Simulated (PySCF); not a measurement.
## TDDFT excited states: C6H6N2O2

Nitroaniline, C6H6N2O2.
SMILES: `Nc1ccc(cc1)[N+]([O-])=O`

Theory: PySCF, TDDFT wB97X-D/def2-SVPD, vertical, gas phase, core orbitals frozen in the response. Geometry: PBE0-D3(BJ)/def2-SVP; no solvent, vibrations or thermal averaging. Torsions of this conformer, `[NH2:1][c:2]1[cH:3][cH:4][c:5]([N+:6](=[O:7])[O-:8])[cH:9][cH:10]1`: C4–C5–N6–O7 180°, H–N1–C2–C3 -170°, H–N1–C2–C3 -11°.

What does the calculation give for the low-lying excited states?

```tsv
state	E (eV)	λ (nm)	ν̃ (cm⁻¹)	f	|μ| (D)	main configurations (H = HOMO, L = LUMO)
S1	4.12	300.6	33260	0.0001	0.07	H-2→L (92%)
S2	4.43	279.6	35770	0.390	4.82	H→L (94%)
S3	4.65	266.4	37530	0.0004	0.16	H-4→L (92%)
S4	4.81	257.5	38830	0.0052	0.53	H→L+1 (63%), H-1→L (33%)
S5	5.59	221.6	45120	0.077	1.91	H-1→L (66%), H→L+1 (32%)
S6	6.25	198.5	50380	0.0007	0.17	H→L+2 (92%)
```

The lowest singlet comes at 301 nm (398 kJ/mol) in the ultraviolet; it is dark (f under 0.0005); its leading configuration is HOMO-2→LUMO (92%). The strongest level in the table is S2 at 4.43 eV (280 nm, f = 0.390). Löwdin shares by element: HOMO carbon 40% or more, nitrogen 26% or more (atoms not listed hold the other 34%); LUMO oxygen 39%, nitrogen 25% or more, carbon 8% or more (atoms not listed hold the other 29%). Weighted by f, the mean energy of these states is 4.63 eV. Of the 6 states listed, 2 reach f = 0.01 and 2 stay under 0.0005. Orbital energies (eV): HOMO-3 -10.81, HOMO-2 -10.34, HOMO-1 -9.79, HOMO -8.43, LUMO -0.45, LUMO+1 0.93, LUMO+2 1.95. Only the lowest 6 singlets were computed, as vertical energies without vibronic structure.

The TDDFT wB97X-D/def2-SVPD run behind this (16 atoms in its input) took 73 s of wall time on one thread of Arm Neoverse V1, with a peak memory of 1.2 GiB. The host was shared, so the time is rough.
